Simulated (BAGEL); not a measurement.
# CH7NSi (SMILES C[SiH2]N) at HF/3-21G (density fitting with qzvpp-jkfit)

What is the vertical singlet–triplet gap of CH7NSi at HF/3-21G (density fitting with qzvpp-jkfit)? 

The calculation is run with BAGEL 1.2.2.

### 1 The system as given

The species is CH7NSi (10 atoms), meant as a singlet with charge 0. As SMILES, `C[SiH2]N`. The coordinates come from a PBE0-D4/def2-TZVP relaxation. This is one conformer, not always the lowest.

Bond lengths: C1–Si2 1.871 Å, Si2–N3 1.720 Å, C1–H4 1.094 Å, C1–H5 1.093 Å, C1–H6 1.093 Å, Si2–H7 1.489 Å, Si2–H8 1.489 Å, N3–H9 1.007 Å, N3–H10 1.007 Å. Some angles: C1–Si2–N3 116.4°, C1–Si2–H7 108.4°, C1–Si2–H8 108.4°, N3–Si2–H7 106.9°, N3–Si2–H8 106.9°, Si2–C1–H4 110.5°, Si2–C1–H5 111.2°, Si2–C1–H6 111.2°, Si2–N3–H9 120.7°, Si2–N3–H10 120.7°.

### 2 The energy at HF/3-21G (density fitting with qzvpp-jkfit)

Contents of job.json:

```json
{ "bagel": [

{
  "title": "molecule",
  "basis": "3-21g",
  "df_basis": "qzvpp-jkfit",
  "angstrom": true,
  "geometry": [
    { "atom": "C", "xyz": [   -1.164000,    0.523700,   -0.550500 ] },
    { "atom": "Si", "xyz": [    0.201300,   -0.665200,   -0.076700 ] },
    { "atom": "N", "xyz": [    1.478100,   -0.020900,    0.879700 ] },
    { "atom": "H", "xyz": [   -1.921800,    0.016300,   -1.155000 ] },
    { "atom": "H", "xyz": [   -0.773200,    1.361000,   -1.134500 ] },
    { "atom": "H", "xyz": [   -1.657900,    0.930900,    0.335700 ] },
    { "atom": "H", "xyz": [    0.818500,   -1.192400,   -1.324900 ] },
    { "atom": "H", "xyz": [   -0.399200,   -1.784200,    0.700500 ] },
    { "atom": "H", "xyz": [    2.165200,    0.593000,    0.474400 ] },
    { "atom": "H", "xyz": [    1.336200,    0.186700,    1.854400 ] }
  ]
},
{
  "title": "hf",
  "charge": 0
},
{
  "title": "print",
  "file": "orbitals.molden",
  "orbitals": true
}

]}
```

Run with:

```sh
BAGEL_NUM_THREADS=1 BAGEL job.json > job.out
```

Output:

```text
* using 1 threads per process

  ===============================================================
  ===============================================================

  *** Geometry ***

  { "atom" : "C", "xyz" : [     -2.199641,      0.989650,     -1.040294 ] },
  { "atom" : "Si", "xyz" : [      0.380402,     -1.257046,     -0.144942 ] },
  { "atom" : "N", "xyz" : [      2.793204,     -0.039495,      1.662392 ] },
  { "atom" : "H", "xyz" : [     -3.631676,      0.030803,     -2.182634 ] },
  { "atom" : "H", "xyz" : [     -1.461136,      2.571917,     -2.143894 ] },
  { "atom" : "H", "xyz" : [     -3.132977,      1.759146,      0.634381 ] },
  { "atom" : "H", "xyz" : [      1.546741,     -2.253309,     -2.503698 ] },
  { "atom" : "H", "xyz" : [     -0.754379,     -3.371649,      1.323753 ] },
  { "atom" : "H", "xyz" : [      4.091635,      1.120608,      0.896486 ] },
  { "atom" : "H", "xyz" : [      2.525052,      0.352812,      3.504308 ] },

  Number of auxiliary basis functions:      406

  Since a DF basis is specified, we compute 2- and 3-index integrals:
    o Being stored without compression. Storage requirement is 0.007 GB

  Number of basis functions:       45
  Number of electrons      :       34

    * METHOD: MOLECULE                             0.12

  *** RHF ***

  === Nuclear Repulsion ===
   116.4321246787

      * DIIS with orbital gradients will be used.

  === RHF iteration (3-21g) ===
      0       -383.18512982          0.02679961           0.02
      1       -383.26834756          0.01195179           0.02
      2       -383.28903351          0.00165747           0.02
      3       -383.28957137          0.00035808           0.02
      4       -383.28959704          0.00005615           0.02
      5       -383.28959899          0.00001308           0.02
      6       -383.28959911          0.00000379           0.02
      7       -383.28959912          0.00000038           0.02
      8       -383.28959912          0.00000015           0.02
      9       -383.28959912          0.00000005           0.02
     10       -383.28959912          0.00000001           0.02
     11       -383.28959912          0.00000000           0.02
    * SCF iteration converged.

    * Permanent dipole moment:
           (    0.029645,    -0.656264,    -0.174942) a.u.

    * METHOD: HF                                   0.35

    * METHOD: PRINT                                0.01

  ===============================================================
```

Run time: 0.6 s. Hardware: 1 thread of Arm Neoverse V1, shared host.

### 3 The triplet

Contents of input.json:

```json
{ "bagel" : [

{
  "title" : "molecule",
  "basis" : "3-21g",
  "df_basis" : "qzvpp-jkfit",
  "angstrom" : true,
  "geometry" : [
    { "atom" : "C", "xyz" : [   -1.164000,    0.523700,   -0.550500 ] },
    { "atom" : "Si", "xyz" : [    0.201300,   -0.665200,   -0.076700 ] },
    { "atom" : "N", "xyz" : [    1.478100,   -0.020900,    0.879700 ] },
    { "atom" : "H", "xyz" : [   -1.921800,    0.016300,   -1.155000 ] },
    { "atom" : "H", "xyz" : [   -0.773200,    1.361000,   -1.134500 ] },
    { "atom" : "H", "xyz" : [   -1.657900,    0.930900,    0.335700 ] },
    { "atom" : "H", "xyz" : [    0.818500,   -1.192400,   -1.324900 ] },
    { "atom" : "H", "xyz" : [   -0.399200,   -1.784200,    0.700500 ] },
    { "atom" : "H", "xyz" : [    2.165200,    0.593000,    0.474400 ] },
    { "atom" : "H", "xyz" : [    1.336200,    0.186700,    1.854400 ] }
  ]
},
{
  "title" : "uhf",
  "nopen" : 2
},
{
  "title" : "print",
  "file" : "orbitals.molden",
  "orbitals" : true
}

]}
```

Run with:

```sh
BAGEL_NUM_THREADS=1 BAGEL input.json > input.out
```

Output:

```text
* using 1 threads per process

  ===============================================================
  ===============================================================

  *** Geometry ***

  { "atom" : "C", "xyz" : [     -2.199641,      0.989650,     -1.040294 ] },
  { "atom" : "Si", "xyz" : [      0.380402,     -1.257046,     -0.144942 ] },
  { "atom" : "N", "xyz" : [      2.793204,     -0.039495,      1.662392 ] },
  { "atom" : "H", "xyz" : [     -3.631676,      0.030803,     -2.182634 ] },
  { "atom" : "H", "xyz" : [     -1.461136,      2.571917,     -2.143894 ] },
  { "atom" : "H", "xyz" : [     -3.132977,      1.759146,      0.634381 ] },
  { "atom" : "H", "xyz" : [      1.546741,     -2.253309,     -2.503698 ] },
  { "atom" : "H", "xyz" : [     -0.754379,     -3.371649,      1.323753 ] },
  { "atom" : "H", "xyz" : [      4.091635,      1.120608,      0.896486 ] },
  { "atom" : "H", "xyz" : [      2.525052,      0.352812,      3.504308 ] },

  Number of auxiliary basis functions:      406

  Since a DF basis is specified, we compute 2- and 3-index integrals:
    o Being stored without compression. Storage requirement is 0.007 GB

  Number of basis functions:       45
  Number of electrons      :       34

    * METHOD: MOLECULE                             0.12

  *** Open-shell HF ***

  === Nuclear Repulsion ===
   116.4321246787

      * DIIS with orbital gradients will be used.

  === UHF iteration (3-21g) ===
      0       -382.88576908          0.04300664           0.04
      1       -382.97879734          0.02940573           0.04
      2       -383.02004636          0.01688633           0.04
      3       -383.03905342          0.00466151           0.04
      4       -383.04711341          0.00195153           0.04
      5       -383.04865627          0.00082722           0.04
      6       -383.04902937          0.00036690           0.04
      7       -383.04918718          0.00012415           0.04
      8       -383.04921695          0.00007025           0.04
      9       -383.04922628          0.00003426           0.04
     10       -383.04922836          0.00001665           0.04
     11       -383.04922871          0.00001035           0.04
     12       -383.04922883          0.00000490           0.04
     13       -383.04922885          0.00000194           0.04
     14       -383.04922886          0.00000112           0.04
     15       -383.04922886          0.00000064           0.04
     16       -383.04922886          0.00000030           0.04
     17       -383.04922886          0.00000011           0.04
     18       -383.04922886          0.00000007           0.04
     19       -383.04922886          0.00000004           0.04
     20       -383.04922886          0.00000003           0.04
     21       -383.04922886          0.00000001           0.04
     22       -383.04922886          0.00000001           0.04
    * SCF iteration converged.

    * S^2 (UHF) is 2.0068

    * Permanent dipole moment:
           (   -0.481213,    -0.533725,    -0.445725) a.u.

    * METHOD: UHF                                  0.99

    * METHOD: PRINT                                0.01

  ===============================================================
```

Wall time 1.2 s (1 thread of Arm Neoverse V1, shared host).

### 4 Results

Level: HF/3-21G (density fitting with qzvpp-jkfit).

```
                                        quantity          value
                           singlet: total energy  -383.28960 Eh
                          singlet: dipole moment         1.73 D
                            singlet: HOMO energy      -10.23 eV
                            singlet: LUMO energy        5.52 eV
                          singlet: HOMO–LUMO gap       15.75 eV
                           triplet: total energy  -383.04923 Eh
                          triplet: dipole moment         2.15 D
                                   triplet: ⟨S²⟩          2.007
vertical energy of the triplet above the singlet       6.541 eV
```

In words: At this shape the triplet lies 6.54 eV (151 kcal/mol) above the singlet.
